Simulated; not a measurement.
**Loss of C2H6: C3H8N → CH2N + C2H6**

Species: C3H8N `[CH2]N(C)C`, doublet; CH2N `C=[N]`, doublet; C2H6 (ethane) `CC`, singlet. 

Shapes, held fixed at every level: PBE0-D4/def2-TZVP. Flexible molecules stand in one conformer, not always the lowest. Programs: an electronic-structure code. The zero-point and thermal change to 298 K, harmonic and unscaled (PBE0-D4/def2-TZVP), is -13.6 kJ/mol.

| level | kind | ΔH(298 K) (kJ/mol) | core time (sum over the molecules) |
| --- | --- | --- | --- |
| HF/def2-SVP | Hartree–Fock | -37.8 | – |
| HF/def2-TZVPP | Hartree–Fock | -53.9 | – |
| PBE-D4/def2-TZVPP | GGA | +27.9 | 18 s |
| PBE0-D4/def2-TZVPP | global hybrid | +30.6 | 22 s |
| r2SCAN0-D4/def2-TZVPP | global hybrid | +22.5 | 39 s |
| wB97X-V/def2-TZVPP | range-separated hybrid | +20.2 | 53 s |
| B2PLYP/def2-TZVPP | double hybrid | +4.5 | 34 s |

B2PLYP/def2-TZVPP gives ΔH(298 K) = +4.5 kJ/mol; the levels span -53.9 to +30.6. They disagree on the sign: 5 of 7 are positive. The median of the levels is +20.2. No measured value is set beside it here. Spin contamination: CH2N (⟨S²⟩ up to 0.93). Open shells run unrestricted unless RO is named. Core time is wall time times threads, on shared x86 and Arm servers, and rough.

Time and hardware: 24 timed runs behind this (inputs of 4 to 12 atoms) took 0.5 to 99 s of wall time each (median 2.5 s), on 2 to 4 threads of AMD EPYC 7R13 or Arm Neoverse V2 (where recorded). Some hosts were shared with other jobs. The program was a development build.
